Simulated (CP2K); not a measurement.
# PM6 run of NOF (SMILES O=NF), part 2 of 2

CP2K 2026.2. The steps go on from the part before.

## (3) The distorted shape

The input, molecule.inp:

```
&GLOBAL
 PROJECT molecule
 RUN_TYPE ENERGY
 PRINT_LEVEL MEDIUM
&END

&FORCE_EVAL
 METHOD QUICKSTEP
 &DFT
  &QS
   METHOD PM6
   EPS_DEFAULT 1.0E-10
   &SE
    &COULOMB
     CUTOFF [angstrom] 50
     RC_RANGE [angstrom] 0
    &END
    &EXCHANGE
     CUTOFF [angstrom] 50
     RC_RANGE [angstrom] 0
    &END
   &END
  &END
  &POISSON
   PERIODIC NONE
   POISSON_SOLVER ANALYTIC
  &END
  &SCF
   SCF_GUESS ATOMIC
   EPS_SCF 1.0E-07
   MAX_SCF 40
   &OT
    MINIMIZER DIIS
    PRECONDITIONER FULL_SINGLE_INVERSE
   &END
   &OUTER_SCF
    EPS_SCF 1.0E-07
    MAX_SCF 5
   &END
  &END
  &PRINT
   &MOMENTS
    PERIODIC F
    REFERENCE COM
    MAX_MOMENT 1
   &END
   &MO_CUBES
    NLUMO 3
    NHOMO -1
    WRITE_CUBE F
   &END
   &HIRSHFELD OFF
   &END
  &END
 &END
 &SUBSYS
  &CELL
   ABC 18.8 17.3 17.5
   PERIODIC NONE
  &END
  &COORD
   O     10.809314     8.725598     9.495522
   N     10.089894     8.000088     9.020692
   F      7.990687     9.299912     8.004478
  &END
 &END
&END
```

Run with:

```console
$ OMP_NUM_THREADS=1 cp2k.psmp -i molecule.inp > molecule.out 2>&1
```

Output:

```text
CP2K| version string:                                       CP2K version 2026.2
 CP2K| Input file name                                              molecule.inp

 GLOBAL| Basis set file name                                           BASIS_SET
 GLOBAL| Potential file name                                           POTENTIAL
 GLOBAL| Coordinate file name                                      __STD_INPUT__
 GLOBAL| Method name                                                        CP2K
 GLOBAL| Project name                                                   molecule
 GLOBAL| Run type                                                         ENERGY
 GLOBAL| FFT library                                                       FFTW3
 GLOBAL| Diagonalization library                                       ScaLAPACK
 GLOBAL| Global print level                                               MEDIUM
 GLOBAL| Total number of message passing processes                             1
 GLOBAL| Number of threads for this process                                    1
 GLOBAL| CPU model name                                                  UNKNOWN

 CELL| Volume [angstrom^3]:                                          5691.700000
 CELL| Vector a [angstrom]:      18.800     0.000     0.000   |a| =    18.800000
 CELL| Vector b [angstrom]:       0.000    17.300     0.000   |b| =    17.300000
 CELL| Vector c [angstrom]:       0.000     0.000    17.500   |c| =    17.500000
 CELL| Angle (b,c), alpha [degree]:                                    90.000000
 CELL| Angle (a,c), beta  [degree]:                                    90.000000
 CELL| Angle (a,b), gamma [degree]:                                    90.000000
 CELL| Numerically orthorhombic:                                             YES
 CELL| Periodicity                                                          NONE

 GENERATE|  Preliminary Number of Bonds generated:                             0
 GENERATE|  Achieved consistency in connectivity generation.

                                   2008 - 2015

 SEMIEMPIRICAL|                             Coulomb Integral cutoff/taper values
 SEMIEMPIRICAL| Cutoff [a.u.]                                             94.486
 SEMIEMPIRICAL| Taper  [a.u.]                                             94.486
 SEMIEMPIRICAL| Range  [a.u.]                                              0.000

 SEMIEMPIRICAL|                            Exchange Integral cutoff/taper values
 SEMIEMPIRICAL| Cutoff [a.u.]                                             94.486
 SEMIEMPIRICAL| Taper  [a.u.]                                             94.486
 SEMIEMPIRICAL| Range  [a.u.]                                              0.000

 ATOMIC KIND INFORMATION

  1. Atomic kind: O                                     Number of atoms:       1

     Orbital Basis Set                                             Oxygen_STO-6G

       Number of orbital shell sets:                                           2
       Number of orbital shells:                                               2
       Number of primitive Cartesian functions:                               12
       Number of Cartesian basis functions:                                    4
       Number of spherical basis functions:                                    4
       Norm type:                                                              2

     AE Potential information for                                         Oxygen
       Gaussian exponent of the core charge distribution:               3.753049
       Electronic configuration (s p d ...):                       2   4   0   0

  2. Atomic kind: N                                     Number of atoms:       1

     Orbital Basis Set                                           Nitrogen_STO-6G

       Number of orbital shell sets:                                           2
       Number of orbital shells:                                               2
       Number of primitive Cartesian functions:                               12
       Number of Cartesian basis functions:                                    4
       Number of spherical basis functions:                                    4
       Norm type:                                                              2

     AE Potential information for                                       Nitrogen
       Gaussian exponent of the core charge distribution:               3.555556
       Electronic configuration (s p d ...):                       2   3   0   0

  3. Atomic kind: F                                     Number of atoms:       1

     Orbital Basis Set                                           Fluorine_STO-6G

       Number of orbital shell sets:                                           2
       Number of orbital shells:                                               2
       Number of primitive Cartesian functions:                               12
       Number of Cartesian basis functions:                                    4
       Number of spherical basis functions:                                    4
       Norm type:                                                              2

     AE Potential information for                                       Fluorine
       Gaussian exponent of the core charge distribution:               3.858025
       Electronic configuration (s p d ...):                       2   5   0   0

 MOLECULE KIND INFORMATION

 All atoms are their own molecule, skipping detailed information

 TOTAL NUMBERS AND MAXIMUM NUMBERS

[... 72 lines left out ...]
  Step     Update method      Time    Convergence         Total energy    Change
[... 14 lines left out ...]
  Total energy [eV]:                                         -935.11456327838016
[... 2 lines left out ...]
  Heat of formation [kcal/mol]:                                78.95233367992098
[... 1 line left out ...]
  outer SCF iter =    1 RMS gradient =   0.28E-02 energy =        -34.3648293746
[... 13 lines left out ...]
  Step     Update method      Time    Convergence         Total energy    Change
[... 14 lines left out ...]
  Total energy [eV]:                                         -935.32269689399845

  Atomic reference energy [eV]:                               938.53826023476074
  Heat of formation [kcal/mol]:                                74.15265810125068

  outer SCF iter =    2 RMS gradient =   0.18E-02 energy =        -34.3724781446

  ----------------------------------- OT ---------------------------------------
  Minimizer      : DIIS                : direct inversion
                                         in the iterative subspace
                                         using   7 DIIS vectors
                                         safer DIIS on
  Preconditioner : FULL_SINGLE_INVERSE : inversion of
                                         H + eS - 2*(Sc)(c^T*H*c+const)(Sc)^T
  Precond_solver : DEFAULT
  stepsize       :    0.08000000                  energy_gap     :    0.08000000
  eps_taylor     :   0.10000E-15                  max_taylor     :             4
  ----------------------------------- OT ---------------------------------------

  Step     Update method      Time    Convergence         Total energy    Change
  ------------------------------------------------------------------------------
     1 OT DIIS     0.80E-01    0.0     0.00153285       -34.3725046521 -2.65E-05
     2 OT DIIS     0.80E-01    0.0     0.00132091       -34.3725235260 -1.89E-05
     3 OT DIIS     0.80E-01    0.0     0.00052789       -34.3725796247 -5.61E-05
[... 36 lines of this table left out ...]
    40 OT DIIS     0.80E-01    0.0     0.00000016       -34.3726502123 -1.64E-12

  Leaving inner SCF loop after reaching    40 steps.

  Core-core repulsion energy [eV]:                            625.28587644652021
  Core Hamiltonian energy [eV]:                             -1560.77765141887767
  Two-electron integral energy [eV]:                            0.32879175424084
  Electronic energy [eV]:                                   -1560.61325554175710

  Total energy [eV]:                                         -935.32737909523689

  Atomic reference energy [eV]:                               938.53826023476074
  Heat of formation [kcal/mol]:                                74.04468396707817

  outer SCF iter =    3 RMS gradient =   0.16E-06 energy =        -34.3726502123

  ----------------------------------- OT ---------------------------------------
  Minimizer      : DIIS                : direct inversion
                                         in the iterative subspace
                                         using   7 DIIS vectors
                                         safer DIIS on
  Preconditioner : FULL_SINGLE_INVERSE : inversion of
                                         H + eS - 2*(Sc)(c^T*H*c+const)(Sc)^T
  Precond_solver : DEFAULT
  stepsize       :    0.08000000                  energy_gap     :    0.08000000
  eps_taylor     :   0.10000E-15                  max_taylor     :             4
  ----------------------------------- OT ---------------------------------------

  Step     Update method      Time    Convergence         Total energy    Change
  ------------------------------------------------------------------------------
     1 OT DIIS     0.80E-01    0.0     0.00000014       -34.3726502123 -6.32E-13
     2 OT DIIS     0.80E-01    0.0     0.00000013       -34.3726502123 -2.34E-13
     3 OT DIIS     0.80E-01    0.0     0.00000011       -34.3726502123 -6.11E-13
     4 OT DIIS     0.80E-01    0.0     0.00000010       -34.3726502123 -4.69E-13
     5 OT DIIS     0.80E-01    0.0     0.00000009       -34.3726502123 -6.54E-13

  *** SCF run converged in     5 steps ***

  Core-core repulsion energy [eV]:                            625.28587644652021
  Core Hamiltonian energy [eV]:                             -1560.77768995004180
  Two-electron integral energy [eV]:                            0.32886881642797
  Electronic energy [eV]:                                   -1560.61325554182781

  Total energy [eV]:                                         -935.32737909530772

  Atomic reference energy [eV]:                               938.53826023476074
  Heat of formation [kcal/mol]:                                74.04468396544628

  outer SCF iter =    4 RMS gradient =   0.94E-07 energy =        -34.3726502123
  outer SCF loop converged in   4 iterations or  125 steps

 POPULATION ANALYSIS

  # Atom   Element   Kind        Atomic population                    Net charge
       1      O         1                 5.774328                      0.225672
       2      N         2                 4.621070                      0.378930
       3      F         3                 7.604602                     -0.604602
 # Total charge                          18.000000                      0.000000

 SE_DIPOLE| Dipole type                                             non-periodic
 SE_DIPOLE| Moment [a.u.]          -2.88250784       0.92960342      -1.48784246
 SE_DIPOLE| Moment [Debye]         -7.32660344       2.36281600      -3.78171796
 SE_DIPOLE| Derivative [a.u.]       0.00000000       0.00000000       0.00000000

 *** WARNING in qs_scf_post_se.F:140 :: Printing of MO cube files not ***
 *** implemented for Semi-Empirical method.                           ***

 ENERGY| Total FORCE_EVAL ( QS ) energy [hartree]            -34.372650212346713

 MEMORY| Estimated peak process memory [MiB]                                 139

 -------------------------------------------------------------------------------
 ----                             MULTIGRID INFO                            ----
 -------------------------------------------------------------------------------
 total grid count     :          1332              cutoff [a.u.]            1.00

 -------------------------------------------------------------------------------
 -                                                                             -
 -                                T I M I N G                                  -
 -                                                                             -
 -------------------------------------------------------------------------------
 SUBROUTINE                       CALLS  ASD         SELF TIME        TOTAL TIME
                                MAXIMUM       AVERAGE  MAXIMUM  AVERAGE  MAXIMUM
 CP2K                                 1  1.0    0.002    0.002    0.739    0.739
 qs_energies                          1  2.0    0.000    0.000    0.734    0.734
 scf_env_do_scf                       1  3.0    0.000    0.000    0.732    0.732
 scf_env_do_scf_inner_loop          125  4.0    0.027    0.027    0.719    0.719
 qs_scf_new_mos                     125  5.0    0.000    0.000    0.643    0.643
 qs_scf_loop_do_ot                  125  6.0    0.000    0.000    0.642    0.642
 ot_scf_mini                        125  7.0    0.001    0.001    0.616    0.616
 dbcsr_multiply_generic            2841 10.3    0.037    0.037    0.555    0.555
 ot_mini                            125  8.0    0.000    0.000    0.444    0.444
 qs_ot_get_derivative               125  9.0    0.000    0.000    0.379    0.379
 make_m2s                          5682 11.3    0.018    0.018    0.238    0.238
 qs_ot_get_derivative_taylor         62 10.0    0.001    0.001    0.170    0.170
 multiply_cannon                   2841 11.3    0.094    0.094    0.150    0.150
 qs_ot_get_derivative_diag           63 10.0    0.001    0.001    0.131    0.131
 make_images                       5682 12.3    0.047    0.047    0.126    0.126
 -------------------------------------------------------------------------------

 -------------------------------------------------------------------------------
```

Wall time 0.92 s (1 thread of Arm Neoverse V2, shared host).

## (4) What came out

This closing draws on all 2 parts.

At PM6:

| quantity | value |
| --- | --- |
| first shape: total energy | -34.49315 Eh |
| first shape: dipole moment | 1.70 D |
| first shape: heat of formation | -1.6 kcal/mol |
| distorted shape: total energy | -34.37265 Eh |
| distorted shape: dipole moment | 8.58 D |
| distorted shape: heat of formation | 74.0 kcal/mol |
| energy change with the N2–F3 bond stretched from 1.483 to 2.670 Å | 3.279 eV |

**Reading.** One bond (distorted shape) is far stretched, which a spin-restricted single reference describes badly. With the N2–F3 bond stretched from 1.483 to 2.670 Å the energy rises by 3.28 eV (76 kcal/mol). The first shape isn't relaxed at this level, so the change isn't measured from a minimum. A restricted reference can't describe the breaking bond well at this length.
